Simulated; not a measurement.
Molecule: C2H4N, net charge 0, doublet state. It need not be the lowest isomer of its formula. 
Structure (B3LYP-D3(BJ)/def2-TZVP minimum search):
```
C
H 1 1.0860
H 1 1.0860 2 114.31
N 1 1.4549 2 115.67 3 -138.13
C 4 1.4549 1 60.86 2 -111.23
H 5 1.0860 4 115.67 1 -111.23
H 5 1.0860 6 114.31 4 138.13
```
Charge 0, spin multiplicity 2.

Parts of the frozen-core correlation energy in 6-31G (hartree). Frozen orbitals: 3; correlated occupied orbitals by spin: 9 and 8; virtual: 23 and 24. Open shells are spin-unrestricted. Spin-orbit coupling is left out. Non-relativistic.

```csv
term,value
reference (HF),-132.35517
MP2 opposite-spin,?
MP2 same-spin,-0.05850
CCSD correlation,?
(T),?
T1 diagnostic,0.012
largest doubles amplitude,0.040
<S^2> of the reference,0.764
```

Question: Some entries are withheld; supply them.

Answer: 
- MP2 opposite-spin, value: -0.20150
- CCSD correlation, value: -0.29254
- (T), value: -0.00722
